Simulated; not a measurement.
Input:

```yaml
crystal:
  periodic: [false, false, false]
  atoms:
    - { symbol: Si, position_ang: [0.0, 0.0, 0.0] }
    - { symbol: Cl, position_ang: [0.0, 0.0, 2.38] }
    - { symbol: H, position_ang: [1.3768, 0.0, -0.4862] }
    - { symbol: H, position_ang: [-0.6877, 1.1914, -0.4862] }
    - { symbol: H, position_ang: [-0.6877, -1.1914, -0.4862] }
    - { symbol: F, position_ang: [0.0, 0.0, 4.18] }
magnetization:
  spin_polarized: true
  initial_magnetization: 1
basis:
  gaussian: { orbitals: def2-SVP }
hamiltonian:
  xc: lda
relax:
  f_tol: 0.15
  max_steps: 25
  restrain:
    - { distance: [1, 5], at: 2.7, k: 30.0 }
    - { distance: [0, 1], at: 2.13, k: 30.0 }
```

Command:

```bash
$ dft run input.yaml --threads 1 --pin off --max-ram 2048MiB --backend cpu --events-out ev --progress --plain --runs-dir out
```

Hardware: 1 thread of AMD EPYC 7R43 64-Core Processor (Zen 3), with other jobs on the host.

Question: Roughly how long does this run take, and how much memory?

Answer: 45 s, with a peak of 0.15 GiB, for 25 ionic steps.
